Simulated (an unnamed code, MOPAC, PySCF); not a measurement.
Complex: C2H4 (SMILES C=C) (first 6 atoms) with CH2O (SMILES C=O); geometry from B3LYP-D3(BJ)/def2-TZVP, rigid monomers moved along the line of their centres of mass till C2···C7 is 2.96 Å.
(charge 0, multiplicity 1):
| atom | x (Å) | y (Å) | z (Å) |
|---|---|---|---|
| C | -0.6414 | -0.4697 | 0.3149 |
| C | 0.2091 | 0.5451 | 0.2464 |
| H | -0.3536 | -1.4234 | 0.7403 |
| H | -1.6558 | -0.3890 | -0.0569 |
| H | -0.0744 | 1.4980 | -0.1843 |
| H | 1.2247 | 0.4600 | 0.6134 |
| C | -0.1825 | 0.2085 | 3.1605 |
| O | 0.7098 | -0.5057 | 3.5252 |
| H | -0.0255 | 1.2800 | 2.9332 |
| H | -1.2182 | -0.1594 | 3.0326 |

Interaction energies are E(AB) − E(A) − E(B) at the monomers' geometry in the complex; basis-set methods are counterpoise corrected. Rows marked so take none.

Cores are frozen in the correlated methods. Rows in 3-21G, 6-31G* carry no dispersion term and start afresh at each structure (6-31G* with six Cartesian d functions). MP2/6-31G* freezes PySCF's default core. The state that PM7 reach isn't checked; PM7 holds dispersion and hydrogen-bond terms.

Codes used: unnamed code (Gaussian basis) for Hartree–Fock, density functionals and correlated methods; MOPAC for PM7 (differences of heats of formation); PySCF for 3-21G rows, 6-31G* rows, the dispersion terms. Each number belongs to the level named beside it.

```
level                       interaction energy (kcal/mol)
--------------------------  -----------------------------
PM7                                                 -0.83
HF/3-21G (no counterpoise)                           1.06
PBE/def2-TZVPPD                                     -0.36
r2SCAN/def2-TZVPPD                                  -1.40
r2SCAN-D4/def2-TZVPPD                               -1.83
B3LYP/6-31G*                                         1.11
PBE0-D3(BJ)/def2-TZVPPD                             -1.58
MP2/6-31G*                                           1.06
CCSD/aug-cc-pVDZ                                      [?]
```

Task: Some entries are withheld; supply them.

Result: 
- CCSD/aug-cc-pVDZ, interaction energy (kcal/mol): 0.49

The unnamed code is a quantum-chemistry and plane-wave program.
